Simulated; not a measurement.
**Loss of H2: C4H8 → C4H6 + H2**

Species: C4H8 `C/C=C\C`, singlet; C4H6 (2-butyne) `CC#CC`, singlet; H2 (hydrogen), singlet. 

Shapes, held fixed at every level: PBE0-D4/def2-TZVP. Programs: an electronic-structure code. The zero-point and thermal change to 298 K, harmonic and unscaled (PBE0-D4/def2-TZVP), is -26.9 kJ/mol.

```json
{"level": "PBE-D4/def2-TZVPP", "kind": "GGA", "ΔH(298 K) (kJ/mol)": "+161.0", "less CCSD(T)/CBS estimate": "+5.5", "core time (sum over the molecules)": "13 s"}
{"level": "PBE0-D4/def2-TZVPP", "kind": "global hybrid", "ΔH(298 K) (kJ/mol)": "+172.4", "less CCSD(T)/CBS estimate": "+16.9", "core time (sum over the molecules)": "12 s"}
{"level": "B2PLYP/def2-TZVPP", "kind": "double hybrid", "ΔH(298 K) (kJ/mol)": "+146.5", "less CCSD(T)/CBS estimate": "-9.0", "core time (sum over the molecules)": "22 s"}
{"level": "CCSD(T)/def2-SVP", "kind": "coupled cluster or CI", "ΔH(298 K) (kJ/mol)": "+162.0", "less CCSD(T)/CBS estimate": "+6.5", "core time (sum over the molecules)": "17 s"}
{"level": "CCSD(T)/def2-TZVPP", "kind": "coupled cluster or CI", "ΔH(298 K) (kJ/mol)": "+155.8", "less CCSD(T)/CBS estimate": "+0.3", "core time (sum over the molecules)": "7 min"}
{"level": "CCSD/def2-TZVPP", "kind": "coupled cluster or CI", "ΔH(298 K) (kJ/mol)": "+157.7", "less CCSD(T)/CBS estimate": "+2.2", "core time (sum over the molecules)": "–"}
{"level": "CCSD(T)/CBS estimate", "kind": "coupled cluster or CI", "ΔH(298 K) (kJ/mol)": "+155.5", "less CCSD(T)/CBS estimate": "0.0", "core time (sum over the molecules)": "8.7 min"}
```

The highest level, CCSD(T)/CBS estimate, gives ΔH(298 K) = +155.5 kJ/mol; the levels span +146.5 to +172.4. The column of differences is taken from that level and isn't an error. No measured value is set beside it here. The CBS estimate extrapolates MP2 from def2-TZVPP and def2-QZVPP and adds CCSD(T) − MP2 in the triple-zeta set, cores frozen; for H2 it overshoots the exact energy by about 1 mEh. Core time is wall time times threads, on shared x86 and Arm servers, and rough.

Cost: 18 of the runs behind this (inputs of 2 to 12 atoms) took 0.05 to 96 s of wall time each (median 2.4 s), on 2 to 4 threads of Arm Neoverse V1 (where recorded). Among them: PBE0-D4/def2-TZVPP single point (3 runs), 0.05 to 2.4 s each; PBE-D4/def2-TZVPP single point (3 runs), 0.1 to 2.4 s each; CCSD(T)/def2-SVP single point (3 runs), 0.1 to 3.1 s each; CCSD(T)/def2-TZVPP single point (3 runs), 0.1 to 75 s each; PBE0-D4/def2-TZVP vibrational analysis (3 runs), 0.15 to 96 s each. Each time covers all that its run computed. Some hosts were shared with other jobs. The program was a development build.
